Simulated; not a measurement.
# C₄H₇FO, SMILES CO/C=C/CF: a geometry optimisation

Program: the program's Python interface.

Contents of `c4h7fo.xyz`:
```text
13

C     2.52440    0.03230    0.40160
O     1.19440    0.44040    0.68830
C     0.11080   -0.04790   -0.04020
C    -1.12220    0.35580    0.25530
C    -2.30380   -0.15080   -0.50870
F    -3.46210    0.41650   -0.01070
H     3.22100    0.54150    1.09890
H     2.79020    0.30910   -0.64070
H     2.62110   -1.06640    0.53290
H     0.27420   -0.75560   -0.84600
H    -1.27380    1.06290    1.06220
H    -2.37140   -1.25500   -0.41110
H    -2.20270    0.11710   -1.58180
```

Run as a notebook:

```python
import dft as az
import numpy as np
```

```python
BASIS_SET = "6-31G*"
XC = "pbe"
```

```python
c4h7fo = az.Crystal.molecule_from_extxyz("c4h7fo.xyz")
```

```python
model = (
    c4h7fo.calculation()
    .basis(gaussian=BASIS_SET)
    .functional(XC)
)
symbols = [site.symbol for site in c4h7fo.cartesian_sites]
start = np.array([site.position_ang for site in c4h7fo.cartesian_sites], dtype=float)
def progress(event):
    if event["event"] == "relax_step":
        row = event["data"]
        print(f"step {row['step']:3d}  E = {row['lagrangian_ev']:.6f} eV  max force {row['allowed_force_max_ev_ang']:.4f} eV/A")
```

```python
rep = model.relax(force_tolerance=0.005).session().plan().execute(on_event=progress).report
end = np.array(rep["positions_ang"])
```

    step   1  E = -9013.790228 eV  max force 1.3900 eV/A
    step   2  E = -9013.913237 eV  max force 0.2922 eV/A
    step   3  E = -9013.930329 eV  max force 0.1735 eV/A
    step   4  E = -9013.931165 eV  max force 0.0360 eV/A
    step   5  E = -9013.931212 eV  max force 0.0034 eV/A

```python
print(f"E = {rep['free_energy_ev']:.6f} eV = {rep['free_energy_ev'] / 27.211386246:.7f} Ha")
print("converged:", rep["converged"], " doubts:", rep["published_state_doubts"] or "none")
```

    E = -9013.931235 eV = -331.2558630 Ha
    converged: True  doubts: none

```python
print("bond        before    after (A)")
for i, j in [(0, 1), (0, 6), (0, 7), (0, 8), (1, 2), (2, 3), (2, 9), (3, 4), (3, 10), (4, 5), (4, 11), (4, 12)]:
    d0, d1 = (np.linalg.norm(xyz[i] - xyz[j]) for xyz in (start, end))
    print(f"{symbols[i]}{i}-{symbols[j]}{j}".ljust(10), f"{d0:8.4f} {d1:8.4f}")
for i, j, k in [(1, 0, 6), (1, 0, 7), (1, 0, 8), (6, 0, 7), (6, 0, 8), (7, 0, 8), (0, 1, 2), (1, 2, 3)]:
    u, v = end[i] - end[j], end[k] - end[j]
    print(f"angle {symbols[i]}{i}-{symbols[j]}{j}-{symbols[k]}{k}: {np.degrees(np.arccos(np.clip(u @ v / np.linalg.norm(u) / np.linalg.norm(v), -1, 1))):.2f} deg")
```

    bond        before    after (A)
    C0-O1        1.4204   1.4261
    C0-H6        1.1094   1.0999
    C0-H7        1.1107   1.1075
    C0-H8        1.1107   1.1075
    O1-C2        1.3940   1.3691
    C2-C3        1.3306   1.3439
    C2-H9        1.0848   1.1011
    C3-C4        1.4955   1.5080
    C3-H10       1.0835   1.0950
    C4-F5        1.3826   1.3967
    C4-H11       1.1106   1.1094
    C4-H12       1.1106   1.1094
    angle O1-C0-H6: 106.32 deg
    angle O1-C0-H7: 111.64 deg
    angle O1-C0-H8: 111.64 deg
    angle H6-C0-H7: 109.04 deg
    angle H6-C0-H8: 109.04 deg
    angle H7-C0-H8: 109.07 deg
    angle C0-O1-C2: 114.58 deg
    angle O1-C2-C3: 121.99 deg

Notes:
- Total energies depend on the basis set; only differences at equal settings carry meaning.
- The end point is the stationary point reached from this start; no frequency run checks that it is a minimum, and the basis set is modest.
- The whole script took 28 s on 1 thread of Arm Neoverse V1, with other jobs on the host, peak memory 0.21 GiB.

(Lines on the test bed's own set-up are left out of the output.)
